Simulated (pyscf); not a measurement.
Optimised with ωB97X-D3(BJ)/def2-SVP in PySCF.

Q: For O=Sn(OH)–OH (SMILES [O]=[Sn]([OH])[OH]) + H₂ (SMILES [H][H]) → O=SnH–OH (SMILES [O]=[SnH][OH]) + H₂O (SMILES O), a four-centre exchange (singlet surface; O–Sn, H–H broken, H–Sn, H–O formed), PBE/def2-TZVP gives ΔE‡ = 81.2 kJ/mol and ΔE = +7.9 kJ/mol (zero: the separated reactants). In which direction and how far do B3LYP-D3(BJ)/def2-TZVP, M06-2X/def2-TZVP, ωB97M-D3(BJ)/def2-TZVP move these?

A: B3LYP-D3(BJ): ΔE‡ = 96.2 kJ/mol, ΔE = +8.3 kJ/mol; M06-2X: ΔE‡ = 99.7 kJ/mol, ΔE = +20.9 kJ/mol; ωB97M-D3(BJ): ΔE‡ = 96.6 kJ/mol, ΔE = +2.6 kJ/mol. PBE's barrier lies under all of them, by 15.0 to 18.5 kJ/mol. Its reaction energy lies among theirs. On the product side the descent ends in an adduct with a O–Sn contact, 68.6 kJ/mol under the separated species and 155.8 kJ/mol under the saddle at ωB97X-D3(BJ)/def2-TZVP. What is counted as broken (O–Sn) persists as a longer contact in the product adduct; parting that adduct is a step of its own. At the saddle there is also a short H–Sn contact that neither side keeps. O=SnH–OH lies 275.0 kJ/mol over its isomer HO–Sn:–OH [singlet] (electronic energy, ωB97M-D3(BJ)/def2-TZVP). This is the saddle that the search found; another between the same sides may lie lower. Elements past Kr carry the def2 core potentials, without spin-orbit coupling.
